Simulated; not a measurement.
System: Cr, charge 0, septet.

Total energies in hartree. UHF or UKS for unpaired electrons; spin-orbit terms are left out. The -DK rows use spin-free X2C, correlate 3s3p of the metal (1s2s2p frozen) and give its partners the cc-pVXZ-DK valence sets. Open-shell metal atoms are single determinants, not pure terms.

```csv
species,HF/cc-pwCVTZ-DK,CCSD(T)/cc-pwCVTZ-DK,HF/cc-pwCVQZ-DK,CCSD(T)/cc-pwCVQZ-DK,CCSDT(Q)/cc-pwCVTZ-DK
1: Cr (septet),-1049.65805,-1050.17163,-1049.65866,-1050.19880,-1050.17186
2: Cr+ (sextet),-1049.43740,-1049.92511,-1049.43802,-1049.95053,-1049.92521
```

Task: Work out the first ionisation energy (Cr+ (sextet) against Cr (septet)) in eV: take Hartree-Fock from cc-pwCVQZ-DK, extrapolate the CCSD(T) correlation energy as X^-3 (X = 3, 4), and add CCSDT(Q) - CCSD(T) in cc-pwCVTZ-DK. 1 hartree = 27.211 eV.

Result: 
Species 1: correlation (64·(-0.54014) - 27·(-0.51358))/37 = -0.55952; step -0.00023; E1 = -1049.65866 + (-0.55952) + (-0.00023) = -1050.21841
Species 2: correlation (64·(-0.51251) - 27·(-0.48771))/37 = -0.53061; step -0.00010; E2 = -1049.43802 + (-0.53061) + (-0.00010) = -1049.96873
-1·E1 +1·E2 = 0.24968 hartree = 6.79 eV. Measured: 6.77 eV (NIST values in pymatgen's periodic table), between the lowest fine-structure levels. The composite differs from it by +0.03 eV; spin-orbit terms and the partners' cores are not in it.
